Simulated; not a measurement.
in.yaml

```yaml
crystal:
  periodic: [false, false, false]
  atoms:
    - {symbol: Al, position_ang: [0.060669, -0.099643, 1.268646]}
    - {symbol: C, position_ang: [-0.104205, 0.098540, -0.635959]}
    - {symbol: O, position_ang: [-0.027585, 0.018708, -1.792663]}
    - {symbol: H, position_ang: [0.055524, 1.196183, 2.073367]}
basis:
  gaussian: {orbitals: cc-pVDZ}
magnetization: {spin_polarized: false, initial_magnetization: 2}
hamiltonian: {xc: hf}
output: {forces: true, orbitals: {seedname: orbitals}}
```

```sh
$ dft run in.yaml --threads 1 --pin off --events-out ev --progress --plain --max-ram 2393MiB
```

Output:

```
486 factors; integrals over basis functions are off by at most 1.3e-3 eV
mean field evaluation 1: about -9662.2611 eV, gradient 2.5e1 eV
mean field evaluation 2: about -9662.2660 eV, gradient 2.5e1 eV
mean field evaluation 4: about -9664.6503 eV, gradient 3.2e0 eV
mean field evaluation 8: about -9664.7691 eV, gradient 1.7e-1 eV
mean field evaluation 16: about -9664.3675 eV, gradient 2.7e0 eV
mean field evaluation 32: about -9664.4752 eV, gradient 1.5e0 eV
mean field evaluation 64: about -9664.7691 eV, gradient 1.8e-1 eV
mean field -9664.76987591 eV, -355.1737419235 hartree, gradient 2.2e-5 eV, S^2 2.000000; 0 other end points of the search recorded, 0 dependent functions left out
the calculation of the forces begins
reference -9664.76987591 eV, -355.1737419235 hartree; 15, 13 occupied and 36, 38 virtual orbitals, 486 factors
Total energy: -9664.76987591 eV, -355.1737419235 hartree
Atom 0 at     0.060669    -0.099643     1.268646 Å, force    -0.061587    -0.793161     0.342406 eV/Å
Atom 1 at    -0.104205     0.098540    -0.635959 Å, force     0.597378    -0.378456    -4.334273 eV/Å
Atom 2 at    -0.027585     0.018708    -1.792663 Å, force    -0.507970     0.410881     3.599766 eV/Å
Atom 3 at     0.055524     1.196183     2.073367 Å, force    -0.027820     0.760735     0.392102 eV/Å
Dipole moment:     0.009162    -0.062422     0.200778 e Å
```

Forces (eV/Å):
```
Al  -0.062 -0.793  0.342
C    0.597 -0.378 -4.334
O   -0.508  0.411  3.600
H   -0.028  0.761  0.392
```

Ran on 1 thread of Arm Neoverse V1, shared host: 0.73 s wall, 0.08 GiB peak host memory.
